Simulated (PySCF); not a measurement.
## Peak assignment

Geometry:
| atom | x (Å) | y (Å) | z (Å) |
| --- | --- | --- | --- |
| C1 | 1.184 | 0.823 | -1.335 |
| O2 | 0.005 | 0.315 | -0.774 |
| C3 | 0.233 | -0.435 | 0.394 |
| C4 | -1.112 | -0.802 | 0.964 |
| O5 | -1.862 | 0.338 | 1.305 |
| H6 | 1.709 | 1.484 | -0.632 |
| H7 | 1.868 | 0.016 | -1.629 |
| H8 | 0.909 | 1.394 | -2.222 |
| H9 | 0.817 | -1.341 | 0.168 |
| H10 | 0.798 | 0.165 | 1.123 |
| H11 | -0.977 | -1.386 | 1.877 |
| H12 | -1.651 | -1.428 | 0.238 |
| H13 | -1.849 | 0.912 | 0.532 |

[PySCF 2.14: structure optimised with PBE0-D3(BJ)/def2-TZVP; shieldings: GIAO B97-2/pcSseg-2; no solvent model; non-relativistic; one conformer; rapidly exchanging positions averaged]

Shifts are taken against calculated references (same method and geometry level): TMS for ¹³C (185.38 ppm) and ¹H (31.64 ppm).

(1) Assign these signals to the numbered atoms. ¹³C{¹H} NMR (computed): δ 79.3 (CH2), 67.1 (CH2), 62.4 (CH3).

(2) Assign these signals to the numbered atoms. ¹H NMR (400 MHz, computed): δ 3.69 (t, 2H), 3.43 (s, 3H), 3.37 (t, 2H), 1.60 (br s, 1H).

## Answers

(1) 
79.3 → C3, sp3 CH2 bonded to O: pulled downfield by the heteroatom
67.1 → C4, sp3 CH2 bonded to O
62.4 → C1, methyl carbon bonded to O: deshielded by the electronegative neighbour

(2) 
3.69 → H11/H12, hydrogen on an sp3 CH2 bonded to O: its carbon carries O, an electronegative neighbour
3.43 → H6/H7/H8, hydrogen on a methyl carbon bonded to O: its carbon carries O, hence the downfield position
3.37 → H9/H10, hydrogen on an sp3 CH2 bonded to O: its carbon carries O, which withdraws density
1.60 → H13, hydrogen on an alcohol oxygen: labile proton, position sensitive to the medium

H6/H7/H8 and H9/H10 lie closer than the usual error of such a calculation, so a measured spectrum could show them in the other order.

The OH or NH signal is concentration- and solvent-dependent in practice; the value given is the gas-phase one. Shifts are as computed. Against solution values, carbons near 30 ppm lie about +3 ppm off and those near 130 ppm about +7 ppm. Of 1309 compounds with measured shifts, 239 miss one by over three times the rms of a fit or turn the order of signals round; such compounds aren't used in these exercises. Multiplicities follow the n + 1 count of equivalent neighbours, as no J values were calculated; m marks all less simple cases, F and P coupling included.

Cost: the B97-2/pcSseg-2 NMR shielding run behind this (13 atoms in its input) took 40 s (wall time) on 2 threads of AMD EPYC, with a peak memory of 1.9 GiB. The host was shared, so the time is rough.
